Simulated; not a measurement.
Program: an electronic-structure code.

Input:

```yaml
crystal:
  periodic: [false, false, false]
  atoms:
    - { symbol: C, position_ang: [-0.619539, 0.838978, -0.358717] }
    - { symbol: Si, position_ang: [0.729224, -0.222546, 0.229083] }
    - { symbol: O, position_ang: [0.600066, -1.771112, 0.589717] }
    - { symbol: H, position_ang: [-1.582876, 0.316147, -0.454227] }
    - { symbol: H, position_ang: [-0.335216, 1.270397, -1.337234] }
    - { symbol: H, position_ang: [-0.730734, 1.693879, 0.334987] }
    - { symbol: H, position_ang: [2.110049, 0.234414, 0.440592] }
    - { symbol: H, position_ang: [-0.170984, -2.360158, 0.5558] }
total_charge: 1
basis:
  gaussian: { orbitals: def2-SVP }
hamiltonian:
  xc: r2scan
neb:
  order_check: false
  images: 5
  f_tol: 0.03
  max_iterations: 8
  initial_path: idpp
  final_atoms:
    - { symbol: C, position_ang: [-0.60615379, 0.85091132, -0.35811553] }
    - { symbol: Si, position_ang: [0.75135915, -0.20155799, 0.2341836] }
    - { symbol: O, position_ang: [0.59968989, -1.75246343, 0.57923709] }
    - { symbol: H, position_ang: [-0.25431949, 1.88285255, -0.51719149] }
    - { symbol: H, position_ang: [-1.43642427, 0.86187332, 0.37140389] }
    - { symbol: H, position_ang: [-1.01392749, 0.45970391, -1.30815225] }
    - { symbol: H, position_ang: [2.13654011, 0.23194776, 0.46622397] }
    - { symbol: H, position_ang: [-0.17677411, -2.33326843, 0.53241171] }
  relax_end_points: true
```

Command:

```bash
$ dft run input.yaml --threads 1 --pin off --max-ram 2048MiB --backend cpu --events-out ev --progress --plain --runs-dir out
```

Problem. What does the program answer?

Solution. The input was rejected before any iteration.

```
Error: invalid value for `basis.gaussian`: such a run doesn't read neb.relax_end_points; remove what it names
```

The r2SCAN/def2-SVP path search behind this (8 atoms in its input) lasted 0.03 s of wall time on one thread of Intel Xeon Platinum 8259CL (Skylake/Cascade Lake). The host was shared, and the program was a development build.
